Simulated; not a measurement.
Reaction (substitution at a C–C bond): `C#CC(F)CCl` + `NCS` → `C#CSCN` + `FCCCl`

Computed with an electronic-structure code on PBE0-D4/def2-TZVP structures; ΔE is electronic, products minus reactants. CBS: MP2 limit from def2 TZ/QZ plus the TZ coupled-cluster correction, frozen cores. This one scheme is used for every species. One conformer a species, not always the lowest.

`C#CC(F)CCl`:

Cartesian coordinates in Å:
```
C 0.232 2.248 0.413
C 0.132 1.168 -0.096
C 0.004 -0.147 -0.702
F 1.104 -0.406 -1.507
C -0.065 -1.272 0.318
Cl -1.568 -1.181 1.248
H 0.322 3.208 0.864
H -0.885 -0.177 -1.341
H -0.048 -2.227 -0.206
H 0.773 -1.213 1.010
```

`NCS`:

Z-matrix (Å, degrees):
```
C
S 1 1.811
N 1 1.444 2 112.7
H 1 1.097 2 107.3 3 -128.3
H 1 1.092 2 104.7 3 117.9
H 2 1.342 1 96.7 3 83.9
H 3 1.012 1 111.0 2 -65.0
H 3 1.014 1 110.4 2 175.5
```

`C#CSCN`:

Cartesian coordinates in Å:
```
C 1.041 -0.228 2.209
C 0.146 -0.587 1.484
S -1.076 -1.101 0.466
C -0.935 0.231 -0.835
N 0.310 0.356 -1.497
H 1.816 0.086 2.868
H -1.728 -0.034 -1.537
H -1.198 1.165 -0.341
H 1.046 0.610 -0.851
H 0.578 -0.499 -1.967
```

`FCCCl`:

```xyz
8

F     0.032   -1.737   -0.537
C    -0.007   -0.686    0.358
C     0.010    0.606   -0.421
Cl   -0.042    1.969    0.717
H     0.863   -0.757    1.015
H    -0.919   -0.771    0.954
H    -0.857    0.681   -1.075
H     0.920    0.696   -1.012
```

| species | CCSD(T)/CBS(def2) energy (Eh) |
| --- | --- |
| `C#CC(F)CCl` | -714.10803 |
| `NCS` | -493.52417 |
| `C#CSCN` | -569.56467 |
| `FCCCl` | -638.07481 |

Q: Work out ΔE.

A: ΔE = (-569.56467) + (-638.07481) − (-714.10803) − (-493.52417) = -0.00728 Eh = -19.1 kJ/mol.

Largest T1 diagnostic among the species: 0.013.

In def2-TZVPP, CCSD(T) changes the Hartree–Fock value by −3.9 kJ/mol (the triples alone add −3.5 kJ/mol) and MP2 changes it by −8.8 kJ/mol. From PBE to PBE0 (25 % exact exchange), in def2-TZVPP and without D4, ΔE moves by +5.7 kJ/mol.

Wall times of runs on species here (8 to 10 atoms): PBE0-D4/def2-TZVPP single point (4 runs), 1.8 to 3.6 s each on 2 to 4 threads; PBE0-D4/def2-TZVP relaxation (4 runs), 15 to 40 s each on 2 to 4 threads; CCSD(T)/def2-TZVPP single point (4 runs), 2.2 s to 3.9 min each on 2 to 4 threads, plus one NVIDIA H100 GPU for one of the runs; PBE0-D4/def2-TZVP vibrational analysis (2 runs), 53 s to 2.4 min each on 2 to 4 threads. They ran on various AMD EPYC and Arm Neoverse processors (where recorded). Some hosts and some GPUs were shared, so the times are rough. The program was a development build.
